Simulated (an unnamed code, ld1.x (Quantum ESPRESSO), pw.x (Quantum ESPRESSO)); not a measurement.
## Equation-of-state test of one TM potential (rhenium)

rhenium (Re), norm-conserving Troullier–Martins (Kleinman–Bylander form), made with ld1.x (Quantum ESPRESSO) 7.5 (PBE, scalar-relativistic). Core [Xe] 4f14, reference 5d5 6s2 6p0. Waves: 6s (bound): rc 2.15 bohr; 5d (bound): rc 2.10 bohr; 6p (bound, empty): rc 5.00 bohr. Local part: the p channel. Core correction: Bessel-smoothed model core inside 1.65 bohr.

Atomic tests: cutoffs needed: 35 Ry and 40 Ry (the cutoffs (Ry, on a coarse ladder) from which the occupation-weighted sum of valence levels, in a spherical-Bessel basis at the reference potential, stays within 10 and 1 mRy of its value at 400 Ry); ghost test: no extra level below or beside the all-electron valence levels (s, d, p, f tested) (spherical-Bessel basis up to 400 Ry, 20 bohr box); configuration tests: 1 of 7 tests not solved or not reliable.

Crystal test: diamond Re in pw.x 7.5, no spin, 8³ k-points, Fermi–Dirac smearing 0.01 Ry, cutoffs 50/200 Ry. The reference is all-electron LAPW (unnamed code) with the same functional, mesh and smearing; V0 and B0 come from Birch–Murnaghan fits to the pressures at five volumes. Errors are pseudo minus all-electron; Δ is the rms difference of the E(V) curves that follow from these fits, minima aligned, over ±6 % about the mean V0. Mesh and smearing are coarse, so the numbers serve the comparison and aren't converged zero-temperature values; the lattice is a test structure that the element need not adopt.

All-electron: a0 = 5.652 Å (V0 = 22.57 Å³/atom), B0 = 176.6 GPa.

Problem. How far does the potential miss the all-electron equation of state?

Solution. mean pressure error (GPa): +21.20. The pressure does not cross zero within the volumes sampled, so no fit is given. The largest radius (5.00 bohr) exceeds half the bond length (2.31 bohr), so the spheres overlap, which is one possible source of error among others. This is a poor potential for the solid. Atomic configuration tests: 1 of 7 tests not solved or not reliable.

```tsv
V (Å³/atom)	P all-electron (GPa)	P pseudo (GPa)
21.456	9.93	36.82
22.020	4.57	28.31
22.585	-0.13	20.78
23.150	-4.26	14.11
23.714	-7.88	8.21
```

Problem. At the middle volume, how do free energy and pressure move when the wave cutoff is lowered (ecutrho kept at four times it)?

Solution.

```tsv
cutoff (Ry)	shift of F (meV/atom)	shift of P (GPa)
22	+2036.5	-55.83
30	+202.2	-9.49
40	+4.3	+0.03
```

The run at the middle volume (29 k-points, 7 iterations) took about 7.7 s on one core of a shared host (Neoverse-V2, 32 threads, 247 GiB, load 21).
